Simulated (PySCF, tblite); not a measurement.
# C3H9N: protonation

Wanted: protonation for C3H9N (`CCNC`).

Programs: tblite 0.8.0 and PySCF 2.14.0, with routines of our own; each step states its level. All values are computed. Atoms count from 0.

## 1. The starting structure

13 atoms, charge 0, multiplicity 1; geometry from: start built from the parent or by distance geometry.

## 2. Optimising the geometry with GFN2-xTB

What the job is given:

```
{"job": {"kind": "relax", "xc": "GFN2-xTB", "basis": "xTB"}, "charge": 0, "multiplicity": 1}
C      1.450300     0.063300     0.501000
C      0.397500    -0.871600    -0.119900
N     -0.583000    -0.212900    -0.909000
C     -1.569500     0.550100    -0.135200
H      1.917200     0.667300    -0.257400
H      0.969000     0.745500     1.226600
H      2.212500    -0.495400     1.013000
H      0.948200    -1.580400    -0.739300
H     -0.056400    -1.485600     0.688800
H     -0.155300     0.424100    -1.565000
H     -2.079300    -0.120600     0.598100
H     -2.344000     0.944300    -0.774100
H     -1.116000     1.372800     0.436800
```

Launch:

```sh
OMP_NUM_THREADS=1 python redox_run.py task.json out
```

One launch serves the whole session: the jobs run in the order shown.

Standard output:

```text
step      E/eV     max force
  0    -378.69831    1.489
  1    -378.76083    0.324
  2    -378.76792    0.252
  3    -378.77756    0.176
  4    -378.78068    0.141
  5    -378.78260    0.129
  6    -378.78355    0.134
  7    -378.78458    0.103
  8    -378.78519    0.061
  9    -378.78552    0.043
 10    -378.78576    0.050
 11    -378.78604    0.056
 12    -378.78630    0.046
 13    -378.78649    0.029
 14    -378.78661    0.033
 15    -378.78674    0.037
 16    -378.78690    0.035
 17    -378.78702    0.025
 18    -378.78708    0.016
 19    -378.78711    0.016
 20    -378.78715    0.018
 21    -378.78719    0.017
 22    -378.78722    0.011
 23    -378.78724    0.009
```

The steps of the relaxation:

```csv
step,energy from step 0 (eV),largest force (eV/Å)
0,0.0000,1.4893
1,-0.0625,0.3237
2,-0.0696,0.2522
3,-0.0793,0.1765
4,-0.0824,0.1406
5,-0.0843,0.1294
6,-0.0852,0.1342
7,-0.0863,0.1033
8,-0.0869,0.0608
9,-0.0872,0.0429
10,-0.0874,0.0496
11,-0.0877,0.0565
12,-0.0880,0.0456
13,-0.0882,0.0291
14,-0.0883,0.0326
15,-0.0884,0.0374
16,-0.0886,0.0351
17,-0.0887,0.0251
18,-0.0888,0.0162
19,-0.0888,0.0164
20,-0.0888,0.0185
21,-0.0889,0.0171
22,-0.0889,0.0114
23,-0.0889,0.0088
```

Distances of close pairs at the start and the end, largest changes first:

```csv
bond,before (Å),after (Å),change (Å)
C1–N2,1.421,1.450,+0.029
C3–H10,1.117,1.090,-0.026
N2–C3,1.468,1.448,-0.020
C1–H8,1.112,1.094,-0.019
C0–H5,1.106,1.088,-0.018
C0–H4,1.076,1.089,+0.013
C0–H6,1.075,1.087,+0.012
C3–H11,1.079,1.089,+0.011
```

The final coordinates are the input of the step that follows.

## 3. Vibrational analysis with GFN2-xTB

What the job is given:

```
{"job": {"kind": "ir", "xc": "GFN2-xTB", "basis": "xTB"}, "charge": 0, "multiplicity": 1}
C      1.457284     0.071491     0.521359
C      0.421991    -0.864946    -0.112037
N     -0.615617    -0.218816    -0.891327
C     -1.571823     0.545619    -0.117736
H      1.942281     0.673788    -0.245696
H      0.989977     0.738018     1.242823
H      2.218359    -0.510130     1.035249
H      0.934853    -1.562569    -0.781366
H     -0.071636    -1.448311     0.670381
H     -0.190065     0.375774    -1.596804
H     -2.056930    -0.124971     0.592227
H     -2.329406     0.939095    -0.794149
H     -1.138045     1.386929     0.441620
```

Standard output:

```text
mode    cm-1     km/mol
  1     109.8      1.25
  2     202.4      0.35
  3     235.6      0.73
  4     361.7      6.92
  5     450.5      0.97
  6     784.9     65.66
  7     832.6     45.80
  8     910.3      1.77
  9    1024.8     18.31
 10    1031.5     10.32
 11    1066.9      6.43
 12    1127.3     17.03
 13    1181.1     26.64
 14    1211.8      1.76
 15    1279.4      0.91
 16    1328.4     12.69
 17    1402.4      4.80
 18    1407.8     11.79
 19    1420.9     13.72
 20    1478.3      0.53
 21    1491.7      5.38
 22    1496.9      1.36
 23    1503.5      3.11
 24    1507.8      1.03
 25    2866.2     90.56
 26    2946.7     48.48
 27    2962.1     37.29
 28    3001.7     33.88
 29    3015.1     39.85
 30    3018.9     57.22
 31    3034.5     50.25
 32    3040.8     29.69
 33    3355.5     18.34
ZPE 311.566  H(298)-E 328.875  G(298)-E 238.301 kJ/mol  S 303.79 J/(mol K)
```

Hardware: 1 thread of Arm Neoverse V2, shared host.

Which atoms move in the most intense modes:

```csv
cm⁻¹,km/mol,atoms
785,65.7,"H9 43 %, N2 13 %"
833,45.8,"H7 15 %, H9 14 %, H4 13 %, H5 13 %"
2866,90.6,H12 92 %
2947,48.5,H7 82 %
2962,37.3,"H8 83 %, H7 10 %"
3015,39.9,H11 92 %
3019,57.2,H4 90 %
3034,50.2,"H5 74 %, H6 16 %"
```

## 4. Relaxing the molecule at PBE0-D3(BJ)/def2-SVP

The job, as its differences from that of step 3:

```diff
@@ -1,2 +1,2 @@
-{"job": {"kind": "ir", "xc": "GFN2-xTB", "basis": "xTB"}, "charge": 0, "multiplicity": 1}
+{"job": {"xc": "PBE0", "basis": "def2-SVP", "d3": "d3bj", "grid": 1, "kind": "geom"}, "charge": 0, "multiplicity": 1}
 C      1.457284     0.071491     0.521359
```

Standard output:

```text
step   0  E = -174.14183005  max force = 0.013241
step   1  E = -174.14317184  max force = 0.002836
step   2  E = -174.14321014  max force = 0.000217
step   3  E = -174.14321689  max force = 0.000232
optimisation converged
```

It took 9.8 s on 1 thread of Arm Neoverse V2, shared host.

Relaxation path:

```csv
step,energy from step 0 (eV),largest force component (eV/Å)
0,0.0000,0.6809
1,-0.0365,0.1458
2,-0.0376,0.0112
3,-0.0377,0.0119
```

Distances of close pairs at the start and the end, largest changes first:

```csv
bond,before (Å),after (Å),change (Å)
C0–H6,1.087,1.101,+0.014
C0–H4,1.089,1.103,+0.013
C0–H5,1.088,1.101,+0.013
C3–H10,1.090,1.103,+0.013
C3–H12,1.099,1.111,+0.012
C3–H11,1.089,1.101,+0.012
C1–H8,1.094,1.105,+0.011
C1–H7,1.094,1.104,+0.009
```

The final coordinates are the input of the step that follows.

```csv
at the end point,value
point group (found at 0.08 Å tolerance),C1
"rotational constants (GHz, main isotopes)","14.859, 4.954, 4.302"
dipole moment (D),0.90
```

## 5. Harmonic vibrations (C₃H₉N): PBE0-D3(BJ)/def2-SVP

What the job is given:

```
{"job": {"xc": "PBE0", "basis": "def2-SVP", "d3": "d3bj", "grid": 2, "kind": "hessian"}, "charge": 0, "multiplicity": 1}
C      1.445548     0.048482     0.527775
C      0.421220    -0.869417    -0.135985
N     -0.637788    -0.226862    -0.881749
C     -1.549791     0.579504    -0.110878
H      1.957111     0.675804    -0.220857
H      0.979847     0.720944     1.264790
H      2.216316    -0.535033     1.055144
H      0.944058    -1.562182    -0.817497
H     -0.049460    -1.508386     0.632623
H     -0.250389     0.309596    -1.654152
H     -2.054743    -0.050416     0.640778
H     -2.334525     0.985280    -0.767735
H     -1.098264     1.436205     0.434463
```

Standard output:

```text
coarse grid: 9904 points
cycle   1  E = -174.0910309729  dE =  1.333e-01  |g| = 3.347e-01  |ddm| = 3.297e+00
cycle   2  E = -174.0878168688  dE =  3.214e-03  |g| = 3.679e-01  |ddm| = 8.264e-01
cycle   3  E = -174.1215052520  dE = -3.369e-02  |g| = 3.768e-02  |ddm| = 4.360e-01
cycle   4  E = -174.1217462247  dE = -2.410e-04  |g| = 1.604e-02  |ddm| = 4.678e-02
cycle   5  E = -174.1218000126  dE = -5.379e-05  |g| = 4.395e-03  |ddm| = 1.763e-02
cycle   6  E = -174.1218043387  dE = -4.326e-06  |g| = 4.796e-04  |ddm| = 4.488e-03
final grid: 92968 points
cycle   7  E = -174.1431775193  dE = -1.854e-05  |g| = 7.369e-03  |ddm| = 1.965e-02
cycle   8  E = -174.1431732471  dE =  4.272e-06  |g| = 8.483e-03  |ddm| = 1.651e-02
cycle   9  E = -174.1431918324  dE = -1.859e-05  |g| = 4.167e-04  |ddm| = 8.995e-03
cycle  10  E = -174.1431918653  dE = -3.297e-08  |g| = 1.510e-04  |ddm| = 4.668e-04
cycle  11  E = -174.1431918701  dE = -4.741e-09  |g| = 2.222e-05  |ddm| = 1.403e-04
cycle  12  E = -174.1431918702  dE = -1.004e-10  |g| = 6.819e-06  |ddm| = 3.163e-05
cycle  13  E = -174.1431918702  dE = -1.307e-11  |g| = 1.333e-06  |ddm| = 7.117e-06
converged SCF energy = -174.1431918702

mode    cm-1
  1     119.9
  2     219.1
  3     245.8
  4     351.1
  5     464.4
  6     715.5
  7     791.5
  8     881.0
  9    1023.5
 10    1049.3
 11    1086.9
 12    1151.9
 13    1223.0
 14    1239.9
 15    1329.3
 16    1363.1
 17    1394.0
 18    1433.9
 19    1451.9
 20    1456.4
 21    1467.6
 22    1481.9
 23    1483.3
 24    1512.3
 25    2968.1
 26    3044.5
 27    3048.7
 28    3080.1
 29    3094.5
 30    3137.4
 31    3141.3
 32    3150.6
 33    3574.3
ZPE 318.064  H(298)-E 335.288  G(298)-E 244.988 kJ/mol  S 302.87 J/(mol K)
```

It took 2.2 min on 1 thread of Arm Neoverse V2, shared host; peak memory 1.5 GiB.

Zero-point energy 318.06 kJ/mol (xTB gave 311.57).

## 6. Single point (C3H9N): wB97X-D3(BJ)/def2-TZVP

Geometry: PBE0-D3(BJ)/def2-SVP.

The job, as its differences from that of step 5:

```diff
@@ -1,2 +1,2 @@
-{"job": {"xc": "PBE0", "basis": "def2-SVP", "d3": "d3bj", "grid": 2, "kind": "hessian"}, "charge": 0, "multiplicity": 1}
+{"job": {"kind": "sp", "xc": "wB97X", "basis": "def2-TZVP", "d3": "d3bj", "grid": 2}, "charge": 0, "multiplicity": 1}
 C      1.445548     0.048482     0.527775
```

Standard output:

```text
coarse grid: 9904 points
cycle   1  E = -174.6302185475  dE =  3.060e-01  |g| = 2.664e-01  |ddm| = 2.291e+00
cycle   2  E = -174.6428983756  dE = -1.268e-02  |g| = 1.726e-01  |ddm| = 3.355e-01
cycle   3  E = -174.6483038989  dE = -5.406e-03  |g| = 4.232e-02  |ddm| = 1.255e-01
cycle   4  E = -174.6486762610  dE = -3.724e-04  |g| = 1.001e-02  |ddm| = 4.103e-02
cycle   5  E = -174.6487018261  dE = -2.557e-05  |g| = 2.882e-03  |ddm| = 1.242e-02
cycle   6  E = -174.6487042925  dE = -2.466e-06  |g| = 6.605e-04  |ddm| = 4.442e-03
final grid: 92968 points
cycle   7  E = -174.6342441395  dE = -3.991e-05  |g| = 2.756e-03  |ddm| = 2.611e-02
cycle   8  E = -174.6342453249  dE = -1.185e-06  |g| = 1.773e-03  |ddm| = 4.310e-03
cycle   9  E = -174.6342460377  dE = -7.129e-07  |g| = 2.006e-04  |ddm| = 1.145e-03
cycle  10  E = -174.6342460560  dE = -1.830e-08  |g| = 5.163e-05  |ddm| = 5.683e-04
cycle  11  E = -174.6342460573  dE = -1.227e-09  |g| = 2.394e-05  |ddm| = 1.401e-04
converged SCF energy = -174.6342460573
```

It took 8.4 s on 1 thread of Arm Neoverse V2, shared host; peak memory 0.62 GiB.

The fields below are evaluated on a grid from the run's orbitals.

Frontier orbitals at wB97X/def2-TZVP, with the share of their density that lies nearest to each atom:

```csv
orbital,energy (eV),lies on
HOMO,-8.74,N2 61 %; H12 9 %; H9 7 %
LUMO,2.99,H9 18 %; H4 14 %; 5 H atoms about 9 % each
```

ELF in a plane through or near 7 of the atoms.

Ten even steps from ' ' (0.00) to '@' (1.00):
```
                                                        
                                                        
                                                        
                    ....                                
                  --##%%##      **####::                
                  ++@@@@@@::  ::@@@@@@**::              
            ....::**@@@@@@--  ++@@@@@@**::              
        ::++##**++++@@@@@@::  **@@@@@@++::....          
        ++%%@@@@%%::..++++..  ::%%%%**++**####++        
        **%%@@@@@@::..++**....--++::==##@@@@@@%%::      
        ::++##**++++%%%%****##**%%%%==%%@@@@@@%%..      
            ..    ::**++--%%%%::++##--::++%%##==        
                ..**@@@@****####@@@@==    ....          
              ..**@@@@@@%%::--%%@@@@**..                
              --@@@@@@@@%%....**@@@@##..                
              ..**@@@@@@++    ::**##==                  
                  ==**++..        ..                    
                                                        
                                                        
                                                        
```
The map spans 10.4 Å across and 8.5 Å up, centred on the molecule. Atoms in the plane (x, y in Å): C0 (-1.5, 0.5), C1 (-0.6, -0.7), N2 (0.7, -0.8), C3 (1.6, 0.2), H5 (-1.0, 1.4), H7 (-1.2, -1.6), H12 (1.3, 1.3).

log10 of the density (e/Å³) in the same plane.

Ten even steps from '0' (-4.0) to '9' (1.4):
```
0000000000000000000000000000
0000000000000000000000000000
0000000001111111111000000000
0000000122332222222210000000
0000011233444333343321000000
0000123345555444555432110000
0001234456776545676543221000
0002345667776555777654331000
0012346777876556777765432100
0012346778876656789776543100
0002345566777777777776542100
0001233456778778876655432100
0000122446777778776544321000
0000012346777666665432210000
0000002345666555554321000000
0000001234554444443210000000
0000000123333222222100000000
0000000012222111110000000000
0000000000000000000000000000
0000000000000000000000000000
```
The map spans 10.4 Å across and 8.5 Å up, centred on the molecule. Atoms in the plane (x, y in Å): C0 (-1.5, 0.5), C1 (-0.6, -0.7), N2 (0.7, -0.8), C3 (1.6, 0.2), H5 (-1.0, 1.4), H7 (-1.2, -1.6), H12 (1.3, 1.3).

On the surface of density 0.002 e/bohr³ the electrostatic potential runs from -1.63 V near N2 to 1.24 V near H9.

## 7. Optimising the geometry with GFN2-xTB

This step treats C₃H₁₀N+, `CC[NH2+]C`.

What the job is given:

```
{"job": {"kind": "relax", "xc": "GFN2-xTB", "basis": "xTB"}, "charge": 1, "multiplicity": 1}
C      1.461800     0.042400     0.522500
C      0.410500    -0.860800    -0.159000
N     -0.620300    -0.234500    -0.878600
C     -1.552300     0.594100    -0.131500
H      1.953900     0.672000    -0.209500
H      0.968800     0.719200     1.256000
H      2.216700    -0.529200     1.044100
H      0.955500    -1.553200    -0.812500
H     -0.040500    -1.515200     0.631400
H     -0.259700     0.306900    -1.648800
H     -2.061700    -0.054400     0.633900
H     -2.343000     0.978600    -0.767900
H     -1.109400     1.438500     0.451100
H     -1.200500    -0.981700    -1.326100
```

Standard output:

```text
step      E/eV     max force
  0    -380.96133    3.771
  1    -381.18921    0.592
  2    -381.20948    0.349
  3    -381.22132    0.227
  4    -381.22934    0.254
  5    -381.23529    0.233
  6    -381.23935    0.180
  7    -381.24335    0.230
  8    -381.24705    0.208
  9    -381.24960    0.117
 10    -381.25107    0.116
 11    -381.25226    0.097
 12    -381.25349    0.134
 13    -381.25476    0.130
 14    -381.25600    0.086
 15    -381.25711    0.081
 16    -381.25807    0.075
 17    -381.25889    0.077
 18    -381.25960    0.065
 19    -381.26021    0.060
 20    -381.26066    0.051
 21    -381.26092    0.040
 22    -381.26107    0.028
 23    -381.26118    0.025
 24    -381.26126    0.023
 25    -381.26132    0.020
 26    -381.26137    0.017
 27    -381.26142    0.021
 28    -381.26149    0.028
 29    -381.26157    0.029
 30    -381.26165    0.025
 31    -381.26170    0.022
 32    -381.26175    0.023
 33    -381.26180    0.021
 34    -381.26185    0.018
 35    -381.26188    0.013
 36    -381.26190    0.016
 37    -381.26192    0.018
 38    -381.26195    0.016
 39    -381.26198    0.012
 40    -381.26201    0.013
 41    -381.26202    0.012
 42    -381.26204    0.012
 43    -381.26206    0.013
 44    -381.26209    0.014
 45    -381.26211    0.011
 46    -381.26212    0.007
```

Relaxation path: (not every step is listed)

```csv
step,energy from step 0 (eV),largest force (eV/Å)
0,0.0000,3.7710
1,-0.2279,0.5922
2,-0.2482,0.3487
3,-0.2600,0.2269
4,-0.2680,0.2541
5,-0.2740,0.2331
6,-0.2780,0.1799
7,-0.2820,0.2299
8,-0.2857,0.2079
11,-0.2909,0.0974
14,-0.2947,0.0864
17,-0.2976,0.0769
20,-0.2993,0.0511
23,-0.2999,0.0247
26,-0.3000,0.0175
29,-0.3002,0.0290
32,-0.3004,0.0229
35,-0.3006,0.0135
38,-0.3006,0.0162
41,-0.3007,0.0124
42,-0.3007,0.0124
43,-0.3007,0.0128
44,-0.3008,0.0140
45,-0.3008,0.0109
46,-0.3008,0.0070
```

Distances of close pairs at the start and the end, largest changes first:

```csv
bond,before (Å),after (Å),change (Å)
C1–N2,1.405,1.496,+0.092
C3–H10,1.125,1.088,-0.037
C3–H12,1.117,1.087,-0.030
C1–H8,1.121,1.091,-0.030
C0–C1,1.544,1.517,-0.028
C0–H5,1.113,1.086,-0.027
N2–C3,1.454,1.478,+0.024
N2–H9,1.008,1.028,+0.020
```

The end geometry stands in the next job.

## 8. Harmonic vibrations with GFN2-xTB

What the job is given:

```
{"job": {"kind": "ir", "xc": "GFN2-xTB", "basis": "xTB"}, "charge": 1, "multiplicity": 1}
C      1.413593     0.061602     0.499276
C      0.426188    -0.923700    -0.095821
N     -0.628371    -0.231104    -0.899802
C     -1.576324     0.571269    -0.098556
H      1.859567     0.685978    -0.271452
H      0.958328     0.693502     1.255743
H      2.216348    -0.491197     0.978521
H      0.949281    -1.617227    -0.756946
H     -0.068515    -1.497908     0.689096
H     -0.162162     0.385002    -1.578652
H     -2.044850    -0.056819     0.656508
H     -2.350692     0.989628    -0.738264
H     -1.055026     1.387564     0.395084
H     -1.157465    -0.933827    -1.429597
```

Standard output:

```text
mode    cm-1     km/mol
  1      86.1      2.23
  2     200.3      0.43
  3     263.8      0.41
  4     327.2      5.06
  5     428.0      3.59
  6     796.2     42.01
  7     832.4     18.84
  8     862.5      3.17
  9     994.1     11.56
 10    1006.2      4.32
 11    1042.3     31.49
 12    1090.8      3.30
 13    1146.0      7.37
 14    1178.6      1.88
 15    1229.0      0.80
 16    1249.6      2.79
 17    1309.1     88.09
 18    1320.8      1.90
 19    1409.1     16.83
 20    1418.5     31.61
 21    1443.3     26.12
 22    1450.9     42.32
 23    1452.4     29.44
 24    1457.5     38.07
 25    1472.9     12.00
 26    1487.2     16.97
 27    3008.5      1.42
 28    3018.0      1.89
 29    3051.4     11.13
 30    3062.5      0.33
 31    3064.3      0.25
 32    3069.5      5.88
 33    3076.3      1.24
 34    3079.4      1.72
 35    3206.4     33.34
 36    3227.9     41.21
ZPE 345.833  H(298)-E 363.466  G(298)-E 272.180 kJ/mol  S 306.17 J/(mol K)
```

Hardware: 1 thread of Arm Neoverse V2, shared host.

The strongest bands and the atoms that carry them (share of the mass-weighted mode):

```csv
cm⁻¹,km/mol,atoms
796,42.0,"H13 20 %, H9 19 %, H7 11 %"
1042,31.5,"C1 17 %, C0 15 %, H11 14 %, H12 11 %"
1309,88.1,"H9 33 %, H13 29 %, N2 21 %"
1418,31.6,"H6 28 %, H4 24 %, H5 20 %, C0 16 %"
1451,42.3,"H13 31 %, H9 29 %"
1458,38.1,"H8 22 %, H7 21 %, H10 15 %, H12 11 %"
3206,33.3,H9 93 %
3228,41.2,H13 93 %
```

## 9. Relaxing the molecule at PBE0-D3(BJ)/def2-SVP

This step treats C3H10N+, `CC[NH2+]C`.

The job, as its differences from that of step 8:

```diff
@@ -1,2 +1,2 @@
-{"job": {"kind": "ir", "xc": "GFN2-xTB", "basis": "xTB"}, "charge": 1, "multiplicity": 1}
+{"job": {"xc": "PBE0", "basis": "def2-SVP", "d3": "d3bj", "grid": 1, "kind": "geom"}, "charge": 1, "multiplicity": 1}
 C      1.413593     0.061602     0.499276
```

Standard output:

```text
step   0  E = -174.51695807  max force = 0.011950
step   1  E = -174.51839978  max force = 0.002858
step   2  E = -174.51843575  max force = 0.000273
step   3  E = -174.51844142  max force = 0.000170
optimisation converged
```

It took 11 s on 1 thread of Arm Neoverse V2, shared host.

Step by step:

```csv
step,energy from step 0 (eV),largest force component (eV/Å)
0,0.0000,0.6145
1,-0.0392,0.1470
2,-0.0402,0.0140
3,-0.0404,0.0087
```

Close pairs (by a distance rule), those that changed most:

```csv
bond,before (Å),after (Å),change (Å)
C0–H4,1.088,1.101,+0.014
C0–H5,1.086,1.099,+0.013
C0–H6,1.086,1.099,+0.013
C1–N2,1.496,1.506,+0.010
C3–H11,1.088,1.097,+0.009
C3–H10,1.088,1.097,+0.009
C1–H8,1.091,1.100,+0.009
N2–C3,1.478,1.487,+0.009
```

The final coordinates are the input of the step that follows.

```csv
at the end point,value
point group (found at 0.08 Å tolerance),C1
"rotational constants (GHz, main isotopes)","13.585, 4.836, 4.140"
```

## 10. Harmonic vibrations (C3H10N+): PBE0-D3(BJ)/def2-SVP

What the job is given:

```
{"job": {"xc": "PBE0", "basis": "def2-SVP", "d3": "d3bj", "grid": 2, "kind": "hessian"}, "charge": 1, "multiplicity": 1}
C      1.419128     0.053474     0.517715
C      0.445475    -0.919452    -0.101781
N     -0.642042    -0.234435    -0.886539
C     -1.585503     0.599845    -0.096476
H      1.897352     0.695978    -0.238138
H      0.960388     0.685517     1.290822
H      2.219650    -0.520149     1.005627
H      0.947368    -1.594793    -0.809792
H     -0.063103    -1.537712     0.652443
H     -0.205212     0.346320    -1.614568
H     -2.050896    -0.028012     0.673418
H     -2.354359     1.003945    -0.766493
H     -1.035211     1.421924     0.374266
H     -1.175583    -0.949284    -1.396310
```

Standard output:

```text
coarse grid: 10520 points
cycle   1  E = -174.4672975873  dE =  3.979e-01  |g| = 3.324e-01  |ddm| = 3.312e+00
cycle   2  E = -174.4645841662  dE =  2.713e-03  |g| = 3.844e-01  |ddm| = 7.633e-01
cycle   3  E = -174.4977663999  dE = -3.318e-02  |g| = 4.026e-02  |ddm| = 3.092e-01
cycle   4  E = -174.4980467507  dE = -2.804e-04  |g| = 1.551e-02  |ddm| = 4.139e-02
cycle   5  E = -174.4980991360  dE = -5.239e-05  |g| = 3.742e-03  |ddm| = 1.437e-02
cycle   6  E = -174.4981025689  dE = -3.433e-06  |g| = 3.416e-04  |ddm| = 3.720e-03
final grid: 98336 points
cycle   7  E = -174.5183884556  dE = -2.670e-05  |g| = 7.375e-03  |ddm| = 1.935e-02
cycle   8  E = -174.5183862950  dE =  2.161e-06  |g| = 8.029e-03  |ddm| = 1.298e-02
cycle   9  E = -174.5184025919  dE = -1.630e-05  |g| = 4.342e-04  |ddm| = 6.747e-03
cycle  10  E = -174.5184026270  dE = -3.503e-08  |g| = 1.703e-04  |ddm| = 4.230e-04
cycle  11  E = -174.5184026327  dE = -5.782e-09  |g| = 2.789e-05  |ddm| = 1.267e-04
cycle  12  E = -174.5184026329  dE = -1.630e-10  |g| = 7.585e-06  |ddm| = 2.886e-05
cycle  13  E = -174.5184026329  dE = -1.467e-11  |g| = 1.512e-06  |ddm| = 7.539e-06
converged SCF energy = -174.5184026329

mode    cm-1
  1     106.3
  2     217.1
  3     269.8
  4     334.0
  5     449.8
  6     787.3
  7     817.8
  8     853.2
  9     987.0
 10    1039.1
 11    1063.9
 12    1095.2
 13    1195.0
 14    1218.8
 15    1322.2
 16    1356.9
 17    1393.7
 18    1419.6
 19    1437.7
 20    1443.2
 21    1465.7
 22    1467.0
 23    1479.1
 24    1483.5
 25    1485.9
 26    1626.6
 27    3072.8
 28    3102.1
 29    3107.2
 30    3165.3
 31    3179.4
 32    3187.7
 33    3221.4
 34    3233.9
 35    3448.2
 36    3502.6
ZPE 359.097  H(298)-E 376.398  G(298)-E 285.712 kJ/mol  S 304.16 J/(mol K)
```

It took 2.8 min on 1 thread of Arm Neoverse V2, shared host; peak memory 1.5 GiB.

Zero-point energy 359.10 kJ/mol (xTB gave 345.83).

[end of part 1 of 2]
